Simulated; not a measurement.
Cost and difference from CCSD(T) for SiH3 (multiplicity 2, 55 basis functions): one start relaxed (with any descent from a saddle) and its vibrations computed at each level with the program in def2-TZVP; correlated levels with the program's default frozen cores. Costs are ratios of processor time on one shared machine, given to one figure, and levels within a factor of 2 count as equal; they include the program's searches for a lower electronic state, finite-difference vibrations and, for the cheapest levels, a share of start-up time. The cheapest run took about 10 core-seconds; the ratios of the correlated levels grow steeply with the size of the molecule.

End geometry at CCSD(T) (unrestricted):

```xyz
4

Si     0.0000     0.1908     0.0000
H     -0.7063    -0.2564     1.2234
H     -0.7063    -0.2564    -1.2234
H      1.4126    -0.2564     0.0000
```
Charge 0, spin multiplicity 2.

| level | relative cost | geometry steps | largest bond-length difference (Å) | mean absolute wavenumber difference, modes matched by rank (cm⁻¹) |
|---|---|---|---|---|
| HF | 1 | 11 | 0.006 | 72 |
| MP2 | 2 | 11 | 0.005 | 34 |
| r2SCAN | 4 | 13 | 0.003 | 27 |
| CCSD(T) | 10 | 12 | zero by definition | zero by definition |

CCSD(T) costs about 10 times the cheapest level here. Below it, the mean wavenumber difference runs from 27 cm⁻¹ (r2SCAN) to 72 cm⁻¹ (HF).

CCSD(T) is a level with limits of its own, so these are differences from it and not errors.
